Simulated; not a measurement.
Input:
A basis named .json is the Basis Set Exchange file of that set.

Input:
```yaml
crystal:
  periodic: [false, false, false]
  atoms:
    - {symbol: C, position_ang: [-0.00000000, -0.00000000, -1.08079300]}
    - {symbol: S, position_ang: [0.00000000, 0.00000000, 0.40529737]}
basis:
  gaussian:
    orbitals: aug-cc-pV_T+d_Z.json
    fitting: {mean_field: def2-universal-jkfit, correlation: aug-cc-pVTZ-RIFIT.json}
total_charge: 1
magnetization: {spin_polarized: true, initial_magnetization: 1}
correlation: {method: mp2, electrons: outside_noble_gas}
```

### Question
Which total energy does the run end on?

### Answer
-435.21747 Eh (RI-MP2/aug-cc-pV(T+d)Z). The basis has 101 functions.

The determinant is spin-contaminated: <S^2> is 1.46 against 0.75 for a pure state.
